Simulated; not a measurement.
C4H11N: which of these isomers lies lowest?

4 of its isomers, all singlets with charge 0: A = diethylamine `CCNCC`; B = isobutylamine `CC(C)CN`; C = tert-butylamine `CC(C)(C)N`; D = N,N-dimethylethylamine `CCN(C)C`.

Shapes, held fixed at every level: PBE0-D4/def2-TZVP. Flexible molecules stand in one conformer, not always the lowest. Programs: an electronic-structure code.

Electronic energies in kJ/mol, without zero-point or thermal terms.

```json
{"level": "PBE-D4/def2-TZVPP", "kind": "GGA", "B − A": "-25.9", "C − A": "-40.3", "D − A": "+21.1"}
{"level": "BHLYP-D4/def2-TZVPP", "kind": "global hybrid", "B − A": "-25.0", "C − A": "-40.6", "D − A": "+22.5"}
{"level": "r2SCAN0-D4/def2-TZVPP", "kind": "global hybrid", "B − A": "-28.3", "C − A": "-45.6", "D − A": "+22.9"}
{"level": "wB97M-V/def2-TZVPP", "kind": "range-separated hybrid", "B − A": "-28.9", "C − A": "-46.8", "D − A": "+22.2"}
{"level": "B2PLYP/def2-TZVPP", "kind": "double hybrid", "B − A": "-25.5", "C − A": "-41.3", "D − A": "+22.4"}
{"level": "MP2/def2-TZVPP", "kind": "perturbation theory", "B − A": "-32.8", "C − A": "-53.9", "D − A": "+19.5"}
{"level": "CCSD/def2-SVP", "kind": "coupled cluster or CI", "B − A": "-24.3", "C − A": "-43.3", "D − A": "+20.5"}
{"level": "CCSD(T)/CBS estimate", "kind": "coupled cluster or CI", "B − A": "-30.5", "C − A": "-49.9", "D − A": "+22.3"}
```

The highest level, CCSD(T)/CBS estimate, puts C lowest of these. All levels agree on that. The B − A difference spans -32.8 to -24.3 kJ/mol over the levels. The CBS estimate extrapolates MP2 from def2-TZVPP and def2-QZVPP and adds CCSD(T) − MP2 in the triple-zeta set, cores frozen.

Cost: 32 of the runs behind this (inputs of 16 atoms) took 3.4 s to 18 min of wall time each (median 11 s), on 2 to 4 threads of Arm Neoverse V2 (where recorded), plus one NVIDIA H100 GPU for 2 of the runs. Some hosts and some GPUs were shared with other jobs. The program was a development build.
